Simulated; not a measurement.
Consider the substitution at a C–F bond: `FC1COC1` + H₂S → `SC1COC1` + H–F.

Computed with an electronic-structure code on PBE0-D4/def2-TZVP structures; ΔE is electronic, products minus reactants. CCSD(T)/CBS adds triple-zeta CCSD(T) − MP2 to the extrapolated MP2 energy (def2 sets, frozen cores). This one scheme is used for every species. Functionals use def2-TZVPP. B3LYP here is the variant with VWN-RPA as its local correlation; programs differ in this. Each species was taken in one conformer, which may not be the lowest.

Question: Is it downhill or uphill in electronic energy at CCSD(T)/CBS, and by how much? (An estimate is asked.)

Answer: The calculation gave: Downhill: ΔE = -7.3 kcal/mol.

Question: What do these levels give: B3LYP-D4, B2PLYP, PBE0, MP2/def2-TZVPP, MP2/def2-QZVPP, HF/CBS(def2)? (Best estimate.)

Answer: Computed: B3LYP-D4 -3.9, B2PLYP -4.0, PBE0 -4.3, MP2/def2-TZVPP -9.1, MP2/def2-QZVPP -10.0, HF/CBS(def2) 0.1 kcal/mol.

Largest T1 diagnostic among the species: 0.011.

The D4 term adds −2.3 kcal/mol with B3LYP and −1.2 kcal/mol with PBE0; it sums over pairs of atoms, weighted by their polarisabilities, and B3LYP, whose exchange is more repulsive, gets the larger term. In def2-TZVPP, CCSD(T) changes the Hartree–Fock value by −6.0 kcal/mol (the triples alone add −0.9 kcal/mol) and MP2 changes it by −9.3 kcal/mol.

Wall times of runs on species here (2 to 11 atoms): PBE0-D4/def2-TZVPP single point (4 runs), 0.15 to 2.2 s each; PBE0-D4/def2-TZVP vibrational analysis (3 runs), 1.2 s to 1.9 min each; PBE0-D4/def2-TZVP relaxation (4 runs), 0.6 to 18 s each; CCSD(T)/def2-TZVPP single point (4 runs), 0.25 s to 1.8 min each. They ran on 2 to 4 threads of Arm Neoverse V2 (where recorded). Some hosts were shared, and the program was a development build.
